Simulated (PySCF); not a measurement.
Predicted microwave data (PBE0-D3(BJ)/def2-TZVP geometry optimisation, gas phase (PySCF)) for one isomer of C3H3N:

```
Rotational constants : A = 52783, B = 5422, C = 4917 MHz
Dipole components    : |μa| = 3.44 D, |μb| = 0.80 D, |μc| = 0.00 D
Inertial defect      : 0.00 u·Å²
κ                    : -0.98
```

Task: Which candidate fits, each taken in the one conformer that was computed?
A. `C=C[N+]#[C-]`
B. `C=CC#N`

Result: A. It is [C-]#[N+]C=C, a near-prolate asymmetric top, point group Cs. The candidates at the same level (rigid rotor, commonest isotopes):

```
      SMILES  A (MHz)  B (MHz)  C (MHz)  μa (D)  μb (D)  μc (D)  Δ (u·Å²)  point group                        rotor
[C-]#[N+]C=C    52783     5422     4917    3.44    0.80    0.00      0.00           Cs  near-prolate asymmetric top
      C=CC#N    51002     5007     4559    3.95    0.70    0.00      0.00           Cs  near-prolate asymmetric top
```

`C=CC#N` has B 8 % too low. In the right answer the mirror of this Cs structure is the ab plane, so μc vanishes by symmetry. No structure here is proved a minimum.

Of two timed runs behind this (PBE0-D3(BJ)/def2-TZVP geometry optimisation; inputs of 7 atoms), the shorter took 46 s of wall time and the longer 68 s, on one thread of Arm Neoverse V1 or Intel Xeon Platinum 8175M. The hosts were shared, so the times are rough.
